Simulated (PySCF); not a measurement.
# Unknown compound

Molecular formula: C$_{4}$H$_{5}$N. Simulated spectra:

1H NMR (300 MHz, computed): δ 0.98 (m, 1H), 0.90 (m, 2H), 0.82 (m, 2H).

13C{1H} NMR (computed): δ 126.7 (C), 9.2 (CH2, 2C), -2.2 (CH).

[PySCF 2.14: NMR shieldings at PBE0/pcSseg-1/GIAO; PBE0-D3(BJ)/def2-SVP structure; J: B3LYP/pcJ-1 (spin–dipole term only in couplings to heteroatoms); fast rotation and ring inversion assumed for equivalent nuclei; non-relativistic Hamiltonian; one conformer; no solvent model]

Scale: 1H (σ = 31.27 ppm) and 13C (σ = 184.41 ppm) vs TMS (reference shieldings calculated alike).

Problem. What is the structure?

Solution. 
- The formula gives 3 degrees of unsaturation (1 ring in the answer).
- 3 carbon signals for 4 carbons: some carbons are equivalent by symmetry or fast rotation.
- Carbon types of the structure: 1 × C, 1 × CH, 2 × CH2, which accounts for all hydrogens.
- δC 126.7: nitrile carbon; typical of a nitrile.
- δC 9.2, -2.2: three-membered-ring carbon; carbons of three-membered rings are unusually shielded.
- δH 0.98, 0.90, 0.82: hydrogen on a three-membered-ring carbon; cyclopropane-type protons are shielded by the ring.

The compound is SMILES N#CC1CC1.

The shifts were computed for this structure.

Multiplet labels drop couplings under 1 Hz and merge nearly equal ones. Couplings among chemically equivalent protons are left out too, so labels in AA′BB′ or AA′XX′ sets are apparent multiplicities. Unscaled 3J(H,H) at this level run about 9 % above measured values. Shifts are as computed. Against solution values, carbons near 30 ppm lie about +2 ppm off and those near 130 ppm about +4 ppm. Of 246 compounds with measured shifts, 49 miss one by over three times the rms of a fit or turn the order of signals round; such compounds aren't used in these exercises.

Wall times with 10 atoms in the input: PBE0/pcSseg-1 NMR shielding, 6.5 s; B3LYP/pcJ-1 indirect spin-spin coupling, 12 s. They ran on one thread (processor not recorded). The times give a sense of scale, and aren't a controlled comparison.
